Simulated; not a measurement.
in.yaml

```yaml
crystal:
  periodic: [false, false, false]
  atoms:
    - {symbol: Ge, position_ang: [0.003441, 0.001265, -0.000488]}
    - {symbol: H, position_ang: [1.524471, 0.056127, 0.004606]}
    - {symbol: H, position_ang: [-0.967992, 1.413994, 0.014826]}
    - {symbol: H, position_ang: [-0.804432, -1.561321, 0.015740]}
basis:
  gaussian: {orbitals: def2-mTZVP}
total_charge: -1
magnetization: {spin_polarized: true, initial_magnetization: 2}
correlation: {method: bccd, electrons: outside_noble_gas}
output: {forces: true}
```

```sh
$ dft run in.yaml --threads 1 --pin off --events-out ev --progress --plain --max-ram 2393MiB
```

Problem. Roughly how long does this take on 1 thread of Arm Neoverse V2, shared host, and how much host memory?

Solution. 2.7 s wall and 0.19 GiB.

```
449 factors; integrals over basis functions are off by at most 6.8e-4 eV
mean field evaluation 1: about -56516.3876 eV, gradient 1.0e1 eV
mean field evaluation 2: about -56516.3882 eV, gradient 1.0e1 eV
mean field evaluation 4: about -56517.2066 eV, gradient 1.7e0 eV
mean field evaluation 8: about -56517.2476 eV, gradient 2.8e-3 eV
mean field evaluation 16: about -56514.8691 eV, gradient 2.2e0 eV
mean field evaluation 32: about -56514.1754 eV, gradient 2.3e0 eV
mean field evaluation 64: about -56514.9714 eV, gradient 1.7e-3 eV
mean field -56517.24761275 eV, -2076.9705410020 hartree, gradient 1.3e-6 eV, S^2 2.023532; 2 other end points of the search recorded, 0 dependent functions left out
determinant -56517.24761275 eV, -2076.9705410020 hartree, with singles and doubles -56520.14351193 eV, -2077.0769633344 hartree
determinant -56514.97138123 eV, -2076.8868910369 hartree, with singles and doubles -56518.17603875 eV, -2077.0046600285 hartree
determinant -56514.35930605 eV, -2076.8643976888 hartree, with singles and doubles -56517.50233647 eV, -2076.9799019263 hartree
14 core orbitals not correlated: weight in the atoms' cores, before any rotation towards them, 1.000 or more for the frozen orbitals, at most 0.000 for the correlated occupied ones
reference -56517.24761275 eV, -2076.9705410020 hartree; 5, 3 occupied and 26, 28 virtual orbitals, 449 factors
second order -2.19355427 eV of doubles, -0.00000000 eV of singles
cycle   1  -2.87651363 eV  change   -9.8e-2 eV  update   1.6e-2
cycle   2  -2.88376406 eV  change   -7.3e-3 eV  update   4.9e-3
cycle   3  -2.88709054 eV  change   -3.3e-3 eV  update   1.9e-3
cycle   4  -2.88727726 eV  change   -1.9e-4 eV  update   7.7e-4
cycle   5  -2.88689834 eV  change    3.8e-4 eV  update   2.4e-4
cycle   6  -2.88682297 eV  change    7.5e-5 eV  update   1.1e-4
cycle   7  -2.88686196 eV  change   -3.9e-5 eV  update   5.9e-5
cycle   8  -2.88687122 eV  change   -9.3e-6 eV  update   2.8e-5
cycle   9  -2.88686857 eV  change    2.6e-6 eV  update   1.2e-5
cycle  10  -2.88686605 eV  change    2.5e-6 eV  update   5.2e-6
cycle  11  -2.88686541 eV  change    6.4e-7 eV  update   3.1e-6
cycle  12  -2.88686536 eV  change    5.2e-8 eV  update   1.7e-6
cycle  13  -2.88686567 eV  change   -3.1e-7 eV  update   7.0e-7
the calculation of the forces begins
Total energy: -56520.13447842 eV, -2077.0766313588 hartree
Atom 0 at     0.003441     0.001265    -0.000488 Å, force    -2.405306    -0.427666     0.059587 eV/Å
Atom 1 at     1.524471     0.056127     0.004606 Å, force     2.310121     0.171895    -0.016416 eV/Å
Atom 2 at    -0.967992     1.413994     0.014826 Å, force    -0.013474     0.714798    -0.020900 eV/Å
Atom 3 at    -0.804432    -1.561321     0.015740 Å, force     0.108659    -0.459027    -0.022270 eV/Å
Dipole moment:     0.251845     0.065941    -0.009264 e Å
```

Forces (eV/Å):
```
Ge  -2.405 -0.428  0.060
H    2.310  0.172 -0.016
H   -0.013  0.715 -0.021
H    0.109 -0.459 -0.022
```
